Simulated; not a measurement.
## Nudged elastic band run: CH₆BN

Input file:

```yaml
crystal:
  periodic: [false, false, false]
  atoms:
    - { symbol: B, position_ang: [-0.473165, 0.071363, -0.339321] }
    - { symbol: C, position_ang: [0.311427, 0.791512, 0.819237] }
    - { symbol: "N", position_ang: [-0.056824, -1.152242, -0.868962] }
    - { symbol: H, position_ang: [0.767057, -1.646433, -0.543372] }
    - { symbol: H, position_ang: [-1.478801, 0.564331, -0.812688] }
    - { symbol: H, position_ang: [1.209256, 0.253752, 1.166474] }
    - { symbol: H, position_ang: [0.619191, 1.803621, 0.503215] }
    - { symbol: H, position_ang: [-0.351178, 0.946872, 1.68876] }
    - { symbol: H, position_ang: [-0.546962, -1.632876, -1.613443] }
basis:
  gaussian: { orbitals: def2-SVP }
hamiltonian:
  xc: r2scan
  dispersion: d4
neb:
  order_check: false
  images: 9
  f_tol: 0.03
  max_iterations: 60
  final_atoms:
    - { symbol: B, position_ang: [-1.40800502, -0.31696775, -1.3999694] }
    - { symbol: C, position_ang: [0.92875571, 0.65356038, 1.23062261] }
    - { symbol: "N", position_ang: [-0.87163102, -1.39792646, -1.69754528] }
    - { symbol: H, position_ang: [0.9401035, -0.2340694, 0.58498981] }
    - { symbol: H, position_ang: [-1.9178087, 0.71007215, -1.11762945] }
    - { symbol: H, position_ang: [1.79437796, 0.6337186, 1.90604502] }
    - { symbol: H, position_ang: [0.97205229, 1.55716815, 0.60780356] }
    - { symbol: H, position_ang: [0.00355327, 0.66109582, 1.82240427] }
    - { symbol: H, position_ang: [-0.44139698, -2.26675148, -1.93682114] }
  initial_path:
    images:
      - { positions_ang: [[-0.473165, 0.071363, -0.339321], [0.311427, 0.791512, 0.819237], [-0.056824, -1.152242, -0.868962], [0.767057, -1.646433, -0.543372], [-1.478801, 0.564331, -0.812688], [1.209256, 0.253752, 1.166474], [0.619191, 1.803621, 0.503215], [-0.351178, 0.946872, 1.68876], [-0.546962, -1.632876, -1.613443]] }
      - { positions_ang: [[-0.50582126, 0.0608862, -0.39534457], [0.33566332, 0.74950811, 0.81338893], [-0.0813931, -1.16329357, -0.8791126], [0.710681, -1.44376818, -0.4157812], [-1.47727676, 0.60309845, -0.84635723], [1.2545105, 0.24989531, 1.14541709], [0.60691957, 1.76670185, 0.5022054], [-0.31893136, 0.86359895, 1.68633258], [-0.52435091, -1.68672712, -1.61084839]] }
      - { positions_ang: [[-0.53847753, 0.0504094, -0.45136814], [0.35989963, 0.70750421, 0.80754085], [-0.10596219, -1.17434513, -0.8892632], [0.654305, -1.24110335, -0.28819041], [-1.47575251, 0.64186591, -0.88002646], [1.299765, 0.24603862, 1.12436018], [0.59464815, 1.7297827, 0.5011958], [-0.28668472, 0.78032589, 1.68390515], [-0.50173982, -1.74057824, -1.60825378]] }
      - { positions_ang: [[-0.57113379, 0.03993261, -0.50739172], [0.38413595, 0.66550032, 0.80169278], [-0.13053129, -1.1853967, -0.8994138], [0.59792899, -1.03843853, -0.16059961], [-1.47422827, 0.68063336, -0.9136957], [1.3450195, 0.24218192, 1.10330327], [0.58237672, 1.69286354, 0.5001862], [-0.25443808, 0.69705284, 1.68147773], [-0.47912873, -1.79442936, -1.60565916]] }
      - { positions_ang: [[-0.60379005, 0.02945581, -0.56341529], [0.40837227, 0.62349643, 0.79584471], [-0.15510038, -1.19644826, -0.90956439], [0.54155299, -0.83577371, -0.03300881], [-1.47270403, 0.71940081, -0.94736493], [1.39027401, 0.23832523, 1.08224636], [0.57010529, 1.65594439, 0.49917661], [-0.22219144, 0.61377978, 1.67905031], [-0.45651765, -1.84828049, -1.60306455]] }
      - { positions_ang: [[-0.63644632, 0.01897901, -0.61943886], [0.43260858, 0.58149253, 0.78999663], [-0.17966948, -1.20749983, -0.91971499], [0.48517699, -0.63310889, 0.09458198], [-1.47117978, 0.75816827, -0.98103416], [1.43552851, 0.23446854, 1.06118945], [0.55783386, 1.61902524, 0.49816701], [-0.18994481, 0.53050673, 1.67662288], [-0.43390656, -1.90213161, -1.60046994]] }
      - { positions_ang: [[-0.79075806, -0.04821034, -0.77554497], [0.53183801, 0.5959061, 0.87812183], [-0.31806178, -1.24558515, -1.07528105], [0.57616229, -0.55330099, 0.19266355], [-1.56050557, 0.74854905, -1.00835322], [1.5072984, 0.31431855, 1.23016056], [0.64067755, 1.60665382, 0.52009432], [-0.15124519, 0.55662455, 1.70577916], [-0.43540464, -1.97505558, -1.66774018]] }
      - { positions_ang: [[-0.9450698, -0.1153997, -0.93165108], [0.63106743, 0.61031967, 0.96624702], [-0.45645409, -1.28367048, -1.23084711], [0.66714759, -0.47349309, 0.29074511], [-1.64983135, 0.73892982, -1.03567228], [1.57906829, 0.39416856, 1.39913168], [0.72352123, 1.5942824, 0.54202163], [-0.11254557, 0.58274236, 1.73493544], [-0.43690273, -2.04797956, -1.73501042]] }
      - { positions_ang: [[-1.09938154, -0.18258905, -1.08775719], [0.73029686, 0.62473324, 1.05437222], [-0.5948464, -1.32175581, -1.38641316], [0.75813289, -0.39368519, 0.38882668], [-1.73915713, 0.7293106, -1.06299133], [1.65083818, 0.47401857, 1.56810279], [0.80636492, 1.58191099, 0.56394894], [-0.07384596, 0.60886018, 1.76409172], [-0.43840081, -2.12090353, -1.80228066]] }
      - { positions_ang: [[-1.25369328, -0.2497784, -1.2438633], [0.82952628, 0.63914681, 1.14249742], [-0.73323871, -1.35984113, -1.54197922], [0.84911819, -0.3138773, 0.48690824], [-1.82848292, 0.71969138, -1.09031039], [1.72260807, 0.55386858, 1.73707391], [0.8892086, 1.56953957, 0.58587625], [-0.03514634, 0.634978, 1.793248], [-0.4398989, -2.19382751, -1.8695509]] }
      - { positions_ang: [[-1.40800502, -0.31696775, -1.3999694], [0.92875571, 0.65356038, 1.23062261], [-0.87163102, -1.39792646, -1.69754528], [0.9401035, -0.2340694, 0.58498981], [-1.9178087, 0.71007215, -1.11762945], [1.79437796, 0.6337186, 1.90604502], [0.97205229, 1.55716815, 0.60780356], [0.00355327, 0.66109582, 1.82240427], [-0.44139698, -2.26675148, -1.93682114]] }
```

Run as:

```bash
$ dft run input.yaml --threads 2 --pin off --max-ram 3072MiB --backend cpu --events-out ev --progress --plain --runs-dir out
```

Output, in part (warnings, iteration lines, the closing report on the highest movable image, with atoms numbered from 0):

```
NEB end point (image 0): max|allowed force component| = 1.097e-2 eV/Å (the criterion of neb.relax_end_points is 1.000e-2)
NEB end point (image 10): max|allowed force component| = 7.686e-3 eV/Å (the criterion of neb.relax_end_points is 1.000e-2)
NEB iter   1: max|band force component| = 7.628e0 eV/Å  barrier→ = 3.9506 eV  barrier← = 2.4026 eV  Δτ_max = 0.2000 Å  (280 SCF iters)
NEB iter   2: max|band force component| = 1.775e0 eV/Å  barrier→ = 3.5534 eV  barrier← = 2.0053 eV  Δτ_max = 0.2000 Å  (263 SCF iters)
NEB iter   3: max|band force component| = 1.749e0 eV/Å  barrier→ = 3.6432 eV  barrier← = 2.0951 eV  Δτ_max = 0.1960 Å  (263 SCF iters)
NEB iter   4: max|band force component| = 3.405e0 eV/Å  barrier→ = 3.7991 eV  barrier← = 2.2511 eV  Δτ_max = 0.0952 Å  (258 SCF iters)
NEB iter   5: max|band force component| = 1.168e0 eV/Å  barrier→ = 3.4481 eV  barrier← = 1.9000 eV  Δτ_max = 0.1113 Å  (251 SCF iters)
NEB iter   6: max|band force component| = 5.606e-1 eV/Å  barrier→ = 3.3807 eV  barrier← = 1.8326 eV  CI = image 4  Δτ_max = 0.1069 Å  (249 SCF iters)
NEB iter   7: max|band force component| = 3.605e-1 eV/Å  barrier→ = 3.3715 eV  barrier← = 1.8234 eV  CI = image 4  Δτ_max = 0.1799 Å  (249 SCF iters)
NEB iter   8: max|band force component| = 7.701e-1 eV/Å  barrier→ = 3.3661 eV  barrier← = 1.8181 eV  CI = image 4  Δτ_max = 0.0957 Å  (252 SCF iters)
NEB iter   9: max|band force component| = 3.146e-1 eV/Å  barrier→ = 3.3643 eV  barrier← = 1.8162 eV  CI = image 4  Δτ_max = 0.1742 Å  (257 SCF iters)
NEB iter  10: max|band force component| = 8.148e-1 eV/Å  barrier→ = 3.3638 eV  barrier← = 1.8157 eV  CI = image 4  Δτ_max = 0.0901 Å  (249 SCF iters)
NEB iter  11: max|band force component| = 3.579e-1 eV/Å  barrier→ = 3.3637 eV  barrier← = 1.8157 eV  CI = image 4  Δτ_max = 0.0484 Å  (224 SCF iters)
NEB iter  12: max|band force component| = 1.858e-1 eV/Å  barrier→ = 3.3636 eV  barrier← = 1.8156 eV  CI = image 4  Δτ_max = 0.0852 Å  (235 SCF iters)
NEB iter  13: max|band force component| = 8.393e-1 eV/Å  barrier→ = 3.3636 eV  barrier← = 1.8155 eV  CI = image 4  Δτ_max = 0.0455 Å  (218 SCF iters)
NEB iter  14: max|band force component| = 2.297e-1 eV/Å  barrier→ = 3.3635 eV  barrier← = 1.8155 eV  CI = image 4  Δτ_max = 0.0446 Å  (211 SCF iters)
NEB iter  15: max|band force component| = 1.502e-1 eV/Å  barrier→ = 3.3635 eV  barrier← = 1.8154 eV  CI = image 4  Δτ_max = 0.0467 Å  (229 SCF iters)
NEB iter  16: max|band force component| = 2.683e-1 eV/Å  barrier→ = 3.3635 eV  barrier← = 1.8154 eV  CI = image 4  Δτ_max = 0.0236 Å  (210 SCF iters)
NEB iter  17: max|band force component| = 5.587e-2 eV/Å  barrier→ = 3.3635 eV  barrier← = 1.8154 eV  CI = image 4  Δτ_max = 0.0477 Å  (198 SCF iters)
NEB iter  18: max|band force component| = 1.479e0 eV/Å  barrier→ = 3.3635 eV  barrier← = 1.8154 eV  CI = image 4  Δτ_max = 0.0239 Å  (204 SCF iters)
NEB iter  19: max|band force component| = 1.738e-1 eV/Å  barrier→ = 3.3634 eV  barrier← = 1.8154 eV  CI = image 4  Δτ_max = 0.0467 Å  (198 SCF iters)
NEB iter  20: max|band force component| = 4.729e-2 eV/Å  barrier→ = 3.3634 eV  barrier← = 1.8154 eV  CI = image 4  Δτ_max = 0.0145 Å  (191 SCF iters)
NEB iter  21: max|band force component| = 7.479e-3 eV/Å  barrier→ = 3.3634 eV  barrier← = 1.8154 eV  CI = image 4  Δτ_max = 0.0000 Å  (424 SCF iters)
Total energy: -3294.60622346 eV, -121.0745455479 hartree
Atom 0 at    -0.630778    -0.079433    -0.565171 Å, force    -0.000452    -0.000037     0.000051 eV/Å
Atom 1 at     0.433997     0.579775     0.762587 Å, force     0.000124     0.000087     0.000155 eV/Å
Atom 2 at    -0.097047    -1.244664    -0.966116 Å, force     0.000262    -0.000564     0.000595 eV/Å
Atom 3 at     0.548253    -0.516932     0.075712 Å, force     0.000394     0.000266    -0.000494 eV/Å
Atom 4 at    -1.538262     0.700221    -0.739148 Å, force     0.000100     0.000062    -0.000105 eV/Å
Atom 5 at     1.360078     0.183237     1.225575 Å, force    -0.000180    -0.000015     0.000050 eV/Å
Atom 6 at     0.692636     1.555409     0.330275 Å, force     0.000016    -0.000062     0.000032 eV/Å
Atom 7 at    -0.304692     0.674341     1.569434 Å, force    -0.000058     0.000011     0.000019 eV/Å
Atom 8 at    -0.464184    -1.852055    -1.693249 Å, force    -0.000206     0.000252    -0.000305 eV/Å
Dipole moment:     0.101722     0.206448     0.229860 e Å
```

It converged. Neighbouring images differ by up to 1.5 eV, so the band resolves the path poorly. A vibrational analysis at the climbing image gives one clearly imaginary mode, 1296i cm⁻¹: a first-order saddle point. The orbitals stay closed-shell, which can raise the energy where a bond breaks towards radicals; this wasn't checked here.

Final band (atoms are numbered from 1 in the order of the input):

```csv
image,path coordinate (Å),energy (eV),B1–C2 (Å),N3–H4 (Å),C2–H4 (Å)
0,0.00,0.00,1.57,1.01,2.83
1,0.41,0.11,1.58,1.01,2.49
2,0.82,0.75,1.60,1.02,2.07
3,1.24,2.30,1.68,1.12,1.67
4,1.65,3.36,1.83,1.43,1.30
5,2.07,2.85,2.15,1.75,1.13
6,2.50,2.27,2.49,2.01,1.10
7,2.93,1.82,2.77,2.31,1.09
8,3.36,1.61,3.07,2.65,1.10
9,3.78,1.56,3.36,2.94,1.10
10,4.21,1.55,3.65,3.14,1.10
```

The run took 2 min on 2 threads of Intel(R) Xeon(R) 6975P-C (Granite Rapids) (shared host), peak memory 0.18 GiB.
